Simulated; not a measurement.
System: CaCO3 (R-3c, No. 167). Method: r²SCAN (plane waves, PAW).

Settings: plane-wave cutoff 560 eV, 8×8×8 k mesh, Fermi–Dirac smearing 0.01 eV, scalar-relativistic PAW data made under PBE.

Shape and atoms are relaxed at each volume.

Pressure at four volumes; x = ln(V/12.259 Å³). One pressure is withheld.

```
V (Å³/atom)        x  P (GPa)
-----------  -------  -------
11.768       -0.0409     3.54
12.259        0.0000     0.01
12.504        0.0198    -1.49
12.749        0.0392        ?
```

Problem. Pass a parabola P(x) through the three rows shown, estimate the bulk modulus and its pressure derivative near zero pressure, and predict the withheld pressure.

Solution. Slopes between the rows: (0.01 − (3.54))/(0.0000 − (-0.0409)) = -86.31 and (-1.49 − (0.01))/(0.0198 − (0.0000)) = -75.76 GPa. Their difference over the span 0.0607 is c = 10.55/0.0607 = 173.8 GPa, so P(x) = 3.54 + (-86.31)(x − (-0.0409)) + 173.8 (x − (-0.0409))(x − (0.0000)). At the middle row B = −dP/dx = −[-86.31 + 173.8 × 0.0409] = 79.2 GPa, and B′ = dB/dP = 2c/B = 4.4. At x = 0.0392 the parabola gives -2.83 GPa; the run gives -2.84 GPa. The Birch–Murnaghan fit to the energies at all volumes has B0 = 79.2 GPa and B′ = 4.4.
